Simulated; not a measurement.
The first iterations of a band of BFH$_{2}$O (5 atoms, charge 0, multiplicity 1).

Method: RKS PBE-D4/def2-SVP.

- movable images: 5
- climbing image: yes
- spring: 5.0 eV/Å²
- optimiser: quadratic models (default)
- start path: through a guess of the saddle point
- force threshold: 0.03 eV/Å
- iteration limit: 60
- end points: relaxed

First end point:

```xyz
5
Properties=species:S:1:pos:R:3
B 0.385 -0.015 0.084
O 0.578 -0.119 1.419
H -0.263 -0.210 1.907
H 1.341 0.104 -0.651
F -0.857 -0.042 -0.427
```

Last end point:

```xyz
5
Properties=species:S:1:pos:R:3
B -0.251 -0.487 -0.791
O 0.763 0.380 1.320
H 0.517 -0.421 1.825
H 1.482 0.038 0.751
F -1.326 0.208 -0.774
```

| iteration | highest image above the first end (eV) | largest band force component (eV/Å) |
| --- | --- | --- |
| 1 | 6.301 | 7.194 |
| 2 | 4.913 | 4.544 |
| 3 | 4.486 | 2.021 |
| 4 | 4.496 | 1.125 |
| 5 | 4.461 | 0.668 |
| 6 | 4.459 | 0.414 |
| 7 | 4.451 | 0.772 |
| 8 | 4.442 | 1.042 |
| 9 | 4.439 | 0.445 |
| 10 | 4.437 | 0.379 |

Question: Does the band converge within its limit, and where does its top end?

Answer: The run converged. It ended after 30 iterations with the highest image 4.429 eV above the first end. Neighbouring images differ by up to 2.0 eV, so the band resolves the path poorly. A vibrational analysis at the climbing image gives one clearly imaginary mode, 1212i cm⁻¹: a first-order saddle point. The orbitals stay closed-shell, which can raise the energy where a bond breaks towards radicals; this wasn't checked here.

Run time: 99 s on 1 thread of AMD EPYC 7R43 64-Core Processor (Zen 3), with other jobs on the host, peak memory 0.11 GiB.
